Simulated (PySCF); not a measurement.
**Mayer bond orders and bond lengths**

Species: cyanoketene, C3HNO.
Atom-mapped SMILES: `[N:1]#[C:2][CH:3]=[C:4]=[O:5]` (hydrogens: H6 on C3)

Structure used (GFN2-xTB), in Å, numbered top down from 1:
```xyz
6
C3HNO angstrom
N      2.231   -0.688    0.076
C      1.196   -0.204    0.149
C     -0.057    0.424    0.250
C     -1.163   -0.210   -0.022
O     -2.139   -0.777   -0.263
H     -0.065    1.456    0.561
```

Bond orders from the PBE0/pcSseg-1 density (PySCF). Isolated species at its GFN2-xTB geometry, gas phase.

(1) How far do the computed orders between heavy atoms stray from the drawn ones?

(2) Set the Mayer orders of the bonds beside their lengths.

## Answers

(1) The largest departure is 0.387, at C3–C4 (drawn double, 1.613). Drawn double or triple, more than 0.30 short of the drawn order: C3–C4 (1.613).

(2) 
| bond | drawn as | length (Å) | Mayer order |
| --- | --- | --- | --- |
| N1–C2 | triple | 1.145 | 3.007 |
| C2–C3 | single | 1.405 | 1.062 |
| C3–C4 | double | 1.304 | 1.613 |
| C4–O5 | double | 1.154 | 2.213 |
| C3–H6 | single | 1.078 | 0.895 |

By pair of heavy elements: C–C: lowest C2–C3 (1.062, 1.405 Å), highest C3–C4 (1.613, 1.304 Å).

Sum the orders of all bonds at each heavy atom with more than one neighbour and set the sums beside the valence in the SMILES.

C2 4.069 (drawn 4), C3 3.570 (drawn 4), C4 3.826 (drawn 4). Orders between atoms that aren't bonded are not in these sums.

For a closed shell the Mayer order of atoms A and B is Σ (PS)μν (PS)νμ over the basis functions μ on A and ν on B, with P the density and S the overlap matrix.

These values come from a run that also computed NMR shieldings. The run took 4.4 s of wall time on an Arm Neoverse V1 with one thread, on a shared host.
